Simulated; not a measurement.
Born–Oppenheimer molecular dynamics of C2H5FN2S (11 atoms, charge 0, multiplicity 1). It goes on from the last frame of an earlier run, with new velocities.

All numbers below come from an electronic-structure code, UKS PBE0-D4/STO-3G.

```json
{
 "ensemble": "NVT, Nosé–Hoover chain",
 "time step": "1 fs",
 "steps asked": "85",
 "set temperature": "3000 K",
 "thermostat": "time constant 100 fs, chain length 3 (defaults)",
 "seed": "697693"
}
```

First frame:

```xyz
11
Properties=species:S:1:pos:R:3
N -1.379 -0.878 0.617
C -0.183 -0.114 1.002
S 1.573 -0.669 0.875
C 0.704 0.543 -0.062
N 0.287 0.251 -1.460
F 1.099 1.842 0.144
H -1.599 -1.564 1.383
H -1.106 -1.427 -0.213
H -0.294 0.510 1.895
H -0.295 1.052 -1.793
H 1.201 0.366 -2.004
```

**Question.** How far do the bonds stretch over the last three quarters of this one trajectory? (Pairs bonded in most of those frames.)

**Answer.** 
```
  bond  mean (Å)  spread (Å)  shortest  longest
 N1–C2     1.477       0.019      1.44     1.51
 N1–H7     1.070       0.072      0.95     1.19
 N1–H8     1.064       0.052      0.96     1.16
 C2–S3     1.838       0.069      1.71     1.95
 C2–C4     1.559       0.056      1.49     1.66
 C2–H9     1.113       0.039      1.05     1.17
 S3–C4     1.896       0.093      1.78     2.06
 C4–N5     1.538       0.038      1.48     1.59
 C4–F6     1.409       0.046      1.32     1.49
N5–H10     1.097       0.098      0.93     1.27
N5–H11     1.084       0.082      0.94     1.23
```

Mean temperature of the second half: 1629 K. The conserved energy wandered by up to 12.9 meV per atom (net 10.4 meV per atom), which is poor conservation. The mean temperature of the second half is 46 % below the set value. A run of 0.085 ps of so small a system gives no equilibrium averages. Limits of this set-up: minimal basis.

Run time: 9.3 min on 1 thread of Intel(R) Xeon(R) Platinum 8259CL CPU @ 2.50GHz (Skylake/Cascade Lake) (shared host), peak memory 0.17 GiB.
